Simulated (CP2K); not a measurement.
# C2H5FN2 (SMILES FC1NCN1): AM1

Aim: the energy difference between two shapes of C2H5FN2 at AM1, from 2 runs. 

Program for the calculation: CP2K 2026.2.

2 further runs of the same task are left out: 1 that didn't finish, 1 set aside as unsound or not needed.

## Step 1: The molecule

C2H5FN2 has 10 atoms, charge 0, and is taken as a singlet. As SMILES, `FC1NCN1`. Geometry: relaxed at GFN2-xTB.

Bond lengths: F1–C2 1.405 Å, C2–N3 1.430 Å, N3–C4 1.465 Å, C2–N5 1.431 Å, C4–N5 1.465 Å, C2–H6 1.096 Å, N3–H7 1.011 Å, C4–H8 1.099 Å, C4–H9 1.093 Å, N5–H10 1.011 Å. Some angles: F1–C2–N3 113.2°, F1–C2–N5 113.2°, N3–C2–N5 90.9°, C2–N3–C4 88.3°, N3–C4–N5 88.2°, C2–N5–C4 88.3°, F1–C2–H6 105.1°, N3–C2–H6 117.3°, N5–C2–H6 117.3°, C2–N3–H7 117.0°.

## Step 2: Energy and gradient at AM1

The input, job.inp:

```
&GLOBAL
 PROJECT job
 RUN_TYPE ENERGY_FORCE
 PRINT_LEVEL MEDIUM
&END GLOBAL
&FORCE_EVAL
 METHOD QUICKSTEP
 &DFT
  CHARGE 0
  MULTIPLICITY 1
  &QS
   METHOD AM1
   EPS_DEFAULT 1.0E-10
   &SE
    &COULOMB
     CUTOFF [angstrom] 50
     RC_RANGE [angstrom] 0
    &END COULOMB
    &EXCHANGE
     CUTOFF [angstrom] 50
     RC_RANGE [angstrom] 0
    &END EXCHANGE
   &END SE
  &END QS
  &POISSON
   PERIODIC NONE
   POISSON_SOLVER ANALYTIC
  &END POISSON
  &SCF
   SCF_GUESS ATOMIC
   EPS_SCF 1.0E-07
   MAX_SCF 150
   ADDED_MOS 2
   &DIAGONALIZATION
    ALGORITHM STANDARD
   &END DIAGONALIZATION
   &MIXING
    METHOD DIRECT_P_MIXING
    ALPHA 0.4
   &END MIXING
  &END SCF
  &PRINT
   &MOMENTS
    PERIODIC F
    REFERENCE COM
    MAX_MOMENT 1
   &END MOMENTS
   &MO ON
    ENERGIES T
    OCCUPATION_NUMBERS T
    NDIGITS 6
    &EACH
     QS_SCF 0
    &END EACH
    ADD_LAST NUMERIC
   &END MO
   &HIRSHFELD OFF
   &END HIRSHFELD
  &END PRINT
 &END DFT
 &SUBSYS
  &CELL
   ABC [angstrom] 14.9 15.1 15.4
   PERIODIC NONE
  &END CELL
  &COORD
   SCALED T
   F    0.47152450   0.44607715   0.38902955
   C    0.53223993   0.49118444   0.44301851
   N    0.49943523   0.57521623   0.47183929
   C    0.47548557   0.53339503   0.55449513
   N    0.53295067   0.45864139   0.53025747
   H    0.59604128   0.49056788   0.40760357
   H    0.45022383   0.60346126   0.43612370
   H    0.40395872   0.51769305   0.56280097
   H    0.50030705   0.56976457   0.61097045
   H    0.50957349   0.39653874   0.53974773
  &END COORD
 &END SUBSYS
 &PRINT
  &FORCES ON
  &END FORCES
 &END PRINT
&END FORCE_EVAL
```

Started as:

```sh
$ OMP_NUM_THREADS=1 cp2k.psmp job.inp > job.out
```

Log:

```text
CP2K| version string:                                       CP2K version 2026.2
[...]
 GLOBAL| Method name                                                        CP2K
[...]
 GLOBAL| Run type                                                   ENERGY_FORCE
[...]
                             - Atoms:                                         10
[...]
                             - Spherical basis functions:                     25
[...]
 Number of electrons:                                                         30
[...]
     1 P_Mix/Diag. 0.40E+00    0.0     0.77220753       -37.0504902388 -3.71E+01
[...]
    20 DIIS/Diag.  0.27E-07    0.0     0.00000008       -44.9164332859  1.42E-14
  *** SCF run converged in    20 steps ***
  Core-core repulsion energy [eV]:                           2514.34103833759718
  Core Hamiltonian energy [eV]:                             -1997.12860667524023
  Two-electron integral energy [eV]:                        -3478.90147854419229
  Electronic energy [eV]:                                   -3736.57934594733615
  Total energy [eV]:                                        -1222.23830760973942
  Atomic reference energy [eV]:                              1222.45699091884853
  Heat of formation [kcal/mol]:                                 5.04295730930211
[...]
 SE_DIPOLE| Moment [Debye]          1.52332515       0.22406377      -0.40137085
 SE_DIPOLE| Derivative [a.u.]       0.00000000       0.00000000       0.00000000
 ENERGY| Total FORCE_EVAL ( QS ) energy [hartree]            -44.916433285889440
 FORCES| Atomic forces [hartree/bohr]
 FORCES|   Atom     x               y               z               |f|
 FORCES|      1 -5.60814253E-03 -9.20193025E-03 -1.48212133E-02   1.83247141E-02
 FORCES|      2  3.70286330E-03 -3.45501868E-02 -6.97232439E-02   7.79022294E-02
 FORCES|      3 -1.99675726E-02  5.35535315E-02  1.96568013E-03   5.71887103E-02
 FORCES|      4 -3.03404354E-03  6.56940753E-03  1.44416142E-02   1.61531036E-02
 FORCES|      5  4.48557858E-03 -3.32557547E-02  4.61175020E-02   5.70341093E-02
 FORCES|      6  2.36758369E-02  3.72768144E-03 -5.87562041E-03   2.46771914E-02
 FORCES|      7  5.85634854E-03 -4.34431287E-03  8.18824656E-03   1.09643629E-02
 FORCES|      8 -1.77374278E-02 -3.25884991E-03  3.44054329E-03   1.83595693E-02
 FORCES|      9  6.99520474E-03  1.00552092E-02  1.57478330E-02   1.99507987E-02
 FORCES|     10  1.63135434E-03  1.07052048E-02  5.18658353E-04   1.08412054E-02
 FORCES| Sum     3.40005801E-16  6.45317133E-16  3.21964677E-15
 FORCES| Total atomic force                                       3.30123666E-15
[...]
```

It took 0.22 s on 1 thread of Arm Neoverse V2, shared host.

## Step 3: The distorted shape at the same level

The input, mol.inp:

```
&GLOBAL
   PROJECT mol
   RUN_TYPE ENERGY_FORCE
   PRINT_LEVEL MEDIUM
&END GLOBAL

&FORCE_EVAL
   METHOD QUICKSTEP
   &DFT
      CHARGE 0
      MULTIPLICITY 1
      ! Quickstep
      &QS
         METHOD AM1
         EPS_DEFAULT 1.0E-10
         &SE
            &COULOMB
               CUTOFF [angstrom] 50
               RC_RANGE [angstrom] 0
            &END COULOMB
            &EXCHANGE
               CUTOFF [angstrom] 50
               RC_RANGE [angstrom] 0
            &END EXCHANGE
         &END SE
      &END QS
      &POISSON
         PERIODIC NONE
         POISSON_SOLVER ANALYTIC
      &END POISSON
      &SCF
         SCF_GUESS ATOMIC
         EPS_SCF 1.0E-07
         MAX_SCF 150
         ADDED_MOS 2
         &DIAGONALIZATION
            ALGORITHM STANDARD
         &END DIAGONALIZATION
         &MIXING
            METHOD DIRECT_P_MIXING
            ALPHA 0.4
         &END MIXING
      &END SCF
      ! extra output
      &PRINT
         &MOMENTS
            PERIODIC F
            REFERENCE COM
            MAX_MOMENT 1
         &END MOMENTS
         &MO ON
            ENERGIES T
            OCCUPATION_NUMBERS T
            NDIGITS 6
            &EACH
               QS_SCF 0
            &END EACH
            ADD_LAST NUMERIC
         &END MO
         &HIRSHFELD OFF
         &END HIRSHFELD
      &END PRINT
   &END DFT
   &SUBSYS
      ! box in angstrom
      &CELL
         ABC [angstrom] 14.8 15.1 15.4
         PERIODIC NONE
      &END CELL
      &COORD
         SCALED T
         F    0.46899459   0.44335629   0.38999078
         C    0.53188973   0.48561212   0.44091864
         N    0.49958020   0.57154589   0.47124279
         C    0.47224081   0.52839152   0.55504429
         N    0.53627209   0.45629728   0.53616513
         H    0.59496331   0.48997987   0.41151032
         H    0.45022615   0.60361450   0.43850240
         H    0.40503669   0.50845073   0.55890351
         H    0.49957845   0.56295020   0.61000922
         H    0.51387372   0.39638550   0.53437325
      &END COORD
   &END SUBSYS
   ! extra output
   &PRINT
      &FORCES ON
      &END FORCES
   &END PRINT
&END FORCE_EVAL
```

Started as:

```sh
$ OMP_NUM_THREADS=1 cp2k.psmp mol.inp > mol.out
```

Log:

```text
CP2K| version string:                                       CP2K version 2026.2
[...]
 GLOBAL| Method name                                                        CP2K
[...]
 GLOBAL| Run type                                                   ENERGY_FORCE
[...]
                             - Atoms:                                         10
[...]
                             - Spherical basis functions:                     25
[...]
 Number of electrons:                                                         30
[...]
     1 P_Mix/Diag. 0.40E+00    0.0     0.78326541       -37.0376845201 -3.70E+01
[...]
    19 DIIS/Diag.  0.65E-07    0.0     0.00000008       -44.9022801971 -3.55E-13
  *** SCF run converged in    19 steps ***
  Core-core repulsion energy [eV]:                           2506.11528859175269
  Core Hamiltonian energy [eV]:                             -1993.40005045051885
  Two-electron integral energy [eV]:                        -3469.13684123627263
  Electronic energy [eV]:                                   -3727.96847106865516
  Total energy [eV]:                                        -1221.85318247690225
  Atomic reference energy [eV]:                              1222.45699091884853
  Heat of formation [kcal/mol]:                                13.92415456001491
[...]
 SE_DIPOLE| Moment [Debye]          1.64018212       0.32983267      -0.09439898
 SE_DIPOLE| Derivative [a.u.]       0.00000000       0.00000000       0.00000000
 ENERGY| Total FORCE_EVAL ( QS ) energy [hartree]            -44.902280197062041
 FORCES| Atomic forces [hartree/bohr]
 FORCES|   Atom     x               y               z               |f|
 FORCES|      1 -9.93285407E-03 -2.41256738E-02 -1.88107763E-02   3.21644995E-02
 FORCES|      2 -1.94002777E-02  8.68295378E-03  3.28361177E-02   3.91148960E-02
 FORCES|      3 -2.55231884E-02  2.67130422E-02  2.43014974E-02   4.42219690E-02
 FORCES|      4  5.48608775E-02  1.37355300E-02 -2.27609618E-02   6.09626283E-02
 FORCES|      5  7.64185403E-03  7.64666620E-03 -4.71298328E-02   4.83538062E-02
 FORCES|      6  5.61248480E-02 -1.71933993E-03 -3.06979407E-02   6.39946737E-02
 FORCES|      7  8.02791992E-03 -1.12432687E-02  3.79453778E-03   1.43267968E-02
 FORCES|      8 -5.87865194E-02 -1.05039736E-02  7.76506762E-03   6.02203006E-02
 FORCES|      9  2.68504830E-03  2.32290217E-02  2.93836978E-02   3.75526114E-02
 FORCES|     10 -1.56977082E-02 -3.24149578E-02  2.13185934E-02   4.18524785E-02
 FORCES| Sum    -1.52655666E-16  8.95117314E-16 -5.55111512E-17
 FORCES| Total atomic force                                       9.09736360E-16
[...]
```

Run time: 0.22 s. Hardware: 1 thread of Arm Neoverse V2, shared host.

## Step 4: Summary of results

At AM1:

```
                                                  quantity          value
                                 first shape: total energy   -44.91643 Eh
                                first shape: dipole moment         1.59 D
                                  first shape: HOMO energy      -10.34 eV
                                  first shape: LUMO energy        2.37 eV
                                first shape: HOMO–LUMO gap       12.71 eV
    first shape: heat of formation at this unrelaxed shape   5.0 kcal/mol
                     first shape: largest force on an atom     4.006 eV/Å
                             distorted shape: total energy   -44.90228 Eh
                            distorted shape: dipole moment         1.68 D
                              distorted shape: HOMO energy      -10.49 eV
                              distorted shape: LUMO energy        2.14 eV
                            distorted shape: HOMO–LUMO gap       12.63 eV
distorted shape: heat of formation at this unrelaxed shape  13.9 kcal/mol
                 distorted shape: largest force on an atom     3.291 eV/Å
                    energy change with the atoms displaced       0.385 eV
```

In words: With the atoms displaced the energy rises by 0.39 eV (8.9 kcal/mol). The first shape isn't relaxed at this level, so the change isn't measured from a minimum. The largest force (first shape) is 4.01 eV/Å: the shape isn't a stationary point for this species at this level.
